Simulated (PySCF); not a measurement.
The aim was a calculation of H₂S, triplet, at the geometry of the source list (a higher spin typed on purpose: for a closed-shell molecule this is an excited state) with PBE0/cc-pVDZ (PySCF).

The PySCF input:
```python
from pyscf import gto, scf, dft

mol = gto.Mole()
mol.atom = '''
    S    -0.02500000    0.61070000    0.02050000
    H    -0.94330000   -0.34510000    0.00010000
    H     0.96820000   -0.26560000   -0.02070000
'''
mol.basis = 'cc-pvdz'
mol.spin = 2
mol.verbose = 4
mol.build()

mf = dft.UKS(mol)
mf = mf.define_xc_('0.25*HF + 0.75*PBE, PBE', xctype='GGA')
mf.kernel()
```

It wrote (shortened):

```
cycle= 29 E= -392.60527443423  delta_E= -0.00637  |g|= 0.105  |ddm|= 0.0947

cycle= 30 E= -392.60688602376  delta_E= -0.00161  |g|= 0.096  |ddm|= 5.58

cycle= 31 E= -392.620582631814  delta_E= -0.0137  |g|= 0.0265  |ddm|= 3.57

cycle= 32 E= -392.617877506569  delta_E= 0.00271  |g|= 0.0442  |ddm|= 1.16

cycle= 33 E= -392.604776187998  delta_E= 0.0131  |g|= 0.107  |ddm|= 2.85

cycle= 34 E= -392.60746843129  delta_E= -0.00269  |g|= 0.0923  |ddm|= 0.0898

cycle= 35 E= -392.609251693947  delta_E= -0.00178  |g|= 0.0831  |ddm|= 5.61

cycle= 36 E= -392.60938095121  delta_E= -0.000129  |g|= 0.082  |ddm|= 0.0329

cycle= 37 E= -392.610399248978  delta_E= -0.00102  |g|= 0.0773  |ddm|= 0.268

cycle= 38 E= -392.604480483757  delta_E= 0.00592  |g|= 0.109  |ddm|= 0.536

cycle= 39 E= -392.610250643412  delta_E= -0.00577  |g|= 0.0795  |ddm|= 0.643

cycle= 40 E= -392.619988007386  delta_E= -0.00974  |g|= 0.0332  |ddm|= 2.66

cycle= 41 E= -392.613999986099  delta_E= 0.00599  |g|= 0.0646  |ddm|= 1.76

cycle= 42 E= -392.606057313821  delta_E= 0.00794  |g|= 0.101  |ddm|= 5.28

cycle= 43 E= -392.605725824042  delta_E= 0.000331  |g|= 0.102  |ddm|= 0.0107

cycle= 44 E= -392.621059942724  delta_E= -0.0153  |g|= 0.019  |ddm|= 3.99

cycle= 45 E= -392.609331526556  delta_E= 0.0117  |g|= 0.0808  |ddm|= 4.03

cycle= 46 E= -392.609423456027  delta_E= -9.19e-05  |g|= 0.0798  |ddm|= 5.61

cycle= 47 E= -392.608202763115  delta_E= 0.00122  |g|= 0.087  |ddm|= 0.378

cycle= 48 E= -392.606036775726  delta_E= 0.00217  |g|= 0.0997  |ddm|= 0.292

cycle= 49 E= -392.607575288294  delta_E= -0.00154  |g|= 0.0916  |ddm|= 0.337

cycle= 50 E= -392.610907406601  delta_E= -0.00333  |g|= 0.0751  |ddm|= 0.748
SCF not converged.
SCF energy = -392.610907406601 after 50 cycles  <S^2> = 2.00106  2S+1 = 3.0007066
```

Task: What went wrong, and how is it mended?

Result: The hybrid was given through define_xc_ with an HF term. The run doesn't converge: `SCF not converged.`. Mend: mf.xc = 'pbe0'.
```diff
 mf = dft.UKS(mol)
-mf = mf.define_xc_('0.25*HF + 0.75*PBE, PBE', xctype='GGA')
+mf.xc = 'pbe0'
 mf.kernel()
```
The mended run converges to -399.02837 Eh.
